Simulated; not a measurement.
Surface energy of relaxed, unreconstructed slabs of hcp Zn (J/m²), each level at its own lattice constant:

```csv
face,atoms in the slab,LDA,PBE,PBEsol
(0001),6,0.55,0.33,?
(10-10),12,0.91,0.59,0.82
(11-20),20,1.33,0.93,1.20
```

Question: Estimate the withheld value from the ratio of PBEsol and PBE on the other faces.

Answer: Ratios: (10-10) 1.390, (11-20) 1.290; mean 1.340. For the (0001) face: 0.33 × 1.340 = 0.44 J/m². The run gives 0.49 J/m².

The lowest value belongs to the (0001) face at every level.

The program's density-functional and Hartree–Fock values are scalar-relativistic unless marked +SOC, with PAW data made under PBE.

The program is a first-principles code.
